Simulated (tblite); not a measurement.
Run record: molecular-dynamics run, `C=C[C@@H]1C[C@H]1Cl`.

Computed with GFN2-xTB (tblite), gas phase: Langevin dynamics at 200 K from the optimised GFN2-xTB geometry, time step 0.5 fs, friction 0.01 fs⁻¹, 2000 steps. The input is one job of a driver script: a line of settings, then coordinates in Å. «temperature» is in K, «steps» counts time steps and «every» is the stride of the printed frames; «frames» go on to single points.

Command:
```bash
OMP_NUM_THREADS=1 python probes_run.py task.json out
```

Input:
```
{"job": {"kind": "md", "xc": "GFN2-xTB", "basis": "xTB", "temperature": 200, "steps": 2000, "every": 50, "frames": 5}, "charge": 0, "multiplicity": 1}
C      1.813425    -0.233594    -0.633705
C      1.235539     0.241517     0.457849
C     -0.217066     0.263640     0.719587
C     -1.130023    -0.817638     0.187865
C     -1.181343     0.546395    -0.403015
Cl    -2.579362     1.560502    -0.086080
H      1.251880    -0.661810    -1.446979
H      2.881675    -0.214296    -0.758243
H      1.845313     0.662086     1.246137
H     -0.488214     0.674185     1.683626
H     -1.950957    -1.132199     0.813296
H     -0.695253    -1.609511    -0.403126
H     -0.790002     0.721210    -1.394940
```

Task: Estimate the output. One trajectory will do; the random numbers aren't given.

Result: 
```
t/fs     T/K      E/eV
    0.0   166.7   -510.67910
   25.0    85.5   -510.49231
   50.0   145.0   -510.50363
   75.0   135.7   -510.49143
  100.0   129.6   -510.44565
  125.0   212.5   -510.50711
  150.0   125.3   -510.34639
  175.0   159.2   -510.35090
  200.0   188.2   -510.43832
  225.0   187.2   -510.39874
  250.0   196.4   -510.36101
  275.0   239.8   -510.50753
  300.0   128.8   -510.42345
  325.0   161.0   -510.52489
  350.0   131.5   -510.51080
  375.0   155.4   -510.45621
  400.0   214.2   -510.51853
  425.0   186.8   -510.39034
  450.0   137.7   -510.42044
  475.0   176.2   -510.47103
  500.0   184.3   -510.42158
  525.0   216.5   -510.42554
  550.0   235.6   -510.29963
  575.0   236.0   -510.29174
  600.0   210.3   -510.42067
  625.0   153.8   -510.28872
  650.0   235.8   -510.44621
  675.0   185.1   -510.33258
  700.0   213.9   -510.33935
  725.0   228.7   -510.43371
  750.0   140.1   -510.32043
  775.0   239.3   -510.39103
  800.0   227.8   -510.25452
  825.0   169.8   -510.21960
  850.0   275.2   -510.48133
  875.0   193.0   -510.34702
  900.0   183.3   -510.43116
  925.0   199.2   -510.40107
  950.0   174.7   -510.35717
  975.0   141.7   -510.36672
 1000.0   182.1   -510.33547
```

E is the potential energy; T comes from the kinetic energy over all 3N coordinates.

Task: Sum up the printed frames.

Result: 41 frames over 1000 fs. T runs from 86 K (25 fs) to 275 K (850 fs), with a mean of 183 K over all frames and 201 K from 500 fs on. E starts at -510.679 eV, peaks 0.459 eV above that at 825 fs, and averages 0.317 eV above it from 500 fs on.

Task: Give the last frame.

Result: 0.18 Å rms from the start after alignment:
```
atom  x, y, z in Å
C1      0.484   -1.798    0.168
C2      0.431   -0.581    0.686
C3     -0.724    0.296    0.905
C4     -2.083   -0.247    1.349
C5     -1.903    0.180   -0.108
Cl6    -2.819    1.613   -0.629
H7     -0.341   -2.372   -0.288
H8      1.433   -2.301    0.043
H9      1.305   -0.242    1.267
H10    -0.395    1.294    1.252
H11    -2.616    0.367    2.050
H12    -2.233   -1.253    1.628
H13    -1.872   -0.630   -0.833
```

Task: Estimate the wall time. Hardware: an Arm Neoverse V2 with one thread, shared host with 96 logical CPUs at a one-minute load of 75. And the peak memory of the process?

Result: About 8.0 s, with 0.19 GiB resident at the peak, the Python interpreter and its libraries included.
